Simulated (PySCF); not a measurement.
Isomers of C6H8.

All values: PBE0/def2-SVPD (PySCF) at GFN2-xTB geometries, gas phase, one conformer each. Core orbitals are frozen in the response; Δα² is half the sum of the squared differences of the principal polarisabilities. Dipoles and anisotropies that the point group forbids are given as zero.

Question: Rank by HOMO–LUMO gap, highest first.
A. `C#C[C@@H]1C[C@@H]1C`
B. `CC#CC1CC1`
C. `[CH2:1]=[CH:2]/[CH:3]=[CH:4]/[CH:5]=[CH2:6]` with C1–C2–C3–C4 180°, C3–C4–C5–C6 180°
D. `[CH:1]#[C:2]/[CH:3]=[CH:4]\[CH2:5][CH3:6]` with C3–C4–C5–C6 122°
E. `[CH3:1]/[CH:2]=[CH:3]\[C:4]1=[CH:5][CH2:6]1` with C2–C3–C4–C5 180°
F. `[CH2:1]=[C:2]([CH3:3])[C:4]1=[CH:5][CH2:6]1` with C1–C2–C4–C5 180°

Answer: A (7.91 eV), B (7.57 eV), D (6.15 eV), F (5.54 eV), E (5.38 eV), C (4.85 eV).

Question: Rank by dipole moment, highest first.
A. `[CH2:1]=[CH:2]/[CH:3]=[CH:4]/[CH:5]=[CH2:6]` with C1–C2–C3–C4 180°, C3–C4–C5–C6 180° (divinylethylene)
B. `C#C[C@@H]1C[C@@H]1C`
C. `C=C1CCC1=C`
D. `C=CC#CCC` (1-hexen-3-yne)
E. `CC#CC1CC1`

Answer: B (0.99 D), D (0.67 D), C (0.49 D), E (0.18 D), A (0.00 D).

All values together:

| SMILES | μ (D) | HOMO (eV) | LUMO (eV) | α (Å³) | Δα (Å³) |
| --- | --- | --- | --- | --- | --- |
| C=C(C)C1=CC1 | 0.78 | -6.53 | -0.99 | 10.87 | 6.05 |
| C1=CCCC=C1 | 0.49 | -6.17 | -0.70 | 10.03 | 3.88 |
| C=C/C=C/C=C | 0.00 | -6.27 | -1.42 | 13.55 | 16.28 |
| C=C1CCC1=C | 0.49 | -6.57 | -1.07 | 10.73 | 5.49 |
| C#C/C=C\CC | 0.86 | -6.88 | -0.73 | 10.94 | 6.64 |
| CC#CC1CC1 | 0.18 | -6.76 | 0.81 | 10.43 | 6.44 |
| C=CC#CCC | 0.67 | -6.72 | -0.65 | 11.38 | 8.82 |
| C=C(C)C#CC | 0.72 | -6.60 | -0.42 | 11.27 | 7.90 |
| C#C[C@@H]1C[C@@H]1C | 0.99 | -7.20 | 0.71 | 10.00 | 3.90 |
| C/C=C\C1=CC1 | 0.69 | -6.33 | -0.94 | 11.05 | 7.40 |

Conformers: `[CH2:1]=[C:2]([CH3:3])[C:4]1=[CH:5][CH2:6]1` with C1–C2–C4–C5 180°; `[CH:1]1=[CH:2][CH2:3][CH2:4][CH:5]=[CH:6]1` with C1–C2–C3–C4 -31°, C2–C3–C4–C5 44°, C3–C4–C5–C6 -31°, C2–C1–C6–C5 14°; `[CH2:1]=[CH:2]/[CH:3]=[CH:4]/[CH:5]=[CH2:6]` with C1–C2–C3–C4 180°, C3–C4–C5–C6 180°; `[CH:1]#[C:2]/[CH:3]=[CH:4]\[CH2:5][CH3:6]` with C3–C4–C5–C6 122°; `[CH3:1]/[CH:2]=[CH:3]\[C:4]1=[CH:5][CH2:6]1` with C2–C3–C4–C5 180°.

Timing: 10 timed runs behind this (TDDFT PBE0/def2-SVPD; inputs of 14 atoms) took 15 to 49 s of wall time each (median 27 s), on one thread of various Arm Neoverse and Intel Xeon processors (where recorded). Some hosts were shared with other jobs, which can slow a run.
